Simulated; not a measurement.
The input, for the program:

```yaml
crystal:
  periodic: [false, false, false]
  atoms:
    - {symbol: P, position_ang: [0.000000, -0.142639, 1.547609]}
    - {symbol: C, position_ang: [0.000000, 0.593780, 0.000000]}
    - {symbol: P, position_ang: [0.000000, -0.142639, -1.547609]}
    - {symbol: H, position_ang: [0.000000, 1.691006, 0.000000]}
basis:
  gaussian: {orbitals: STO-3G}
magnetization: {spin_polarized: false, initial_magnetization: 3}
hamiltonian: {xc: hf}
accuracy: high
output: {orbitals: {seedname: orbitals}}
```

```sh
$ dft run in.yaml --threads 1 --pin off --events-out ev --progress --plain --max-ram 2393MiB
```

The program prints:

```
430 factors; integrals over basis functions are off by at most 1.4e-8 eV
mean field evaluation 1: about -19365.7561 eV, gradient 9.7e0 eV
mean field evaluation 2: about -19365.8082 eV, gradient 9.7e0 eV
mean field evaluation 4: about -19366.4074 eV, gradient 9.7e-1 eV
mean field evaluation 8: about -19366.4126 eV, gradient 4.2e-2 eV
mean field evaluation 16: about -19366.4124 eV, gradient 3.6e-6 eV
mean field evaluation 32: about -19366.4491 eV, gradient 8.8e-9 eV
mean field -19366.44914172 eV, -711.7038789073 hartree, gradient 9.5e-9 eV, S^2 3.750000; 2 other end points of the search recorded, 0 dependent functions left out
reference -19366.44914172 eV, -711.7038789073 hartree; 20, 17 occupied and 4, 7 virtual orbitals, 430 factors
Total energy: -19366.44914172 eV, -711.7038789073 hartree
```

Ran on 1 thread of Arm Neoverse V1, shared host: 0.33 s wall, 0.07 GiB peak host memory.
